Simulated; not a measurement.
Basis-set extrapolation for `CN(C)C#CO` (PBE0-D4/def2-TZVP geometry, frozen core). Multiplicity 1, RHF reference.

|  | def2-TZVPP | def2-QZVPP |
| --- | --- | --- |
| HF | -284.863684 | -284.876603 |
| MP2 correlation | -1.092428 | -1.167760 |
| CCSD(T) correlation | -1.173816 | not run |

Energies in hartree. Use E(X) = E(∞) + A·exp(−7.88·√X) for Hartree–Fock and E(X) = E(∞) + B·X^(−2.97) for correlation, with X = 3 and 4, and add CCSD(T) minus MP2 of the smaller set to the MP2 limit.

What is the CCSD(T) energy at the basis-set limit?

HF limit: -284.876603 + (-0.012919) × 0.13774 = -284.87838. MP2 limit: -1.167760 + (-0.075332) × 0.74074 = -1.22356. Higher-order term: -1.173816 − (-1.092428) = -0.08139. Total: -286.18333 hartree, 382.9 kJ/mol below CCSD(T)/def2-TZVPP.

Wall-clock times of runs on this molecule (13 atoms): PBE0-D4/def2-TZVPP single point, 3.4 s; CCSD(T)/def2-TZVPP single point, 3.1 min. They ran on 4 threads of Intel Xeon Platinum 8488C. The hosts were shared with other jobs. The program was a development build.
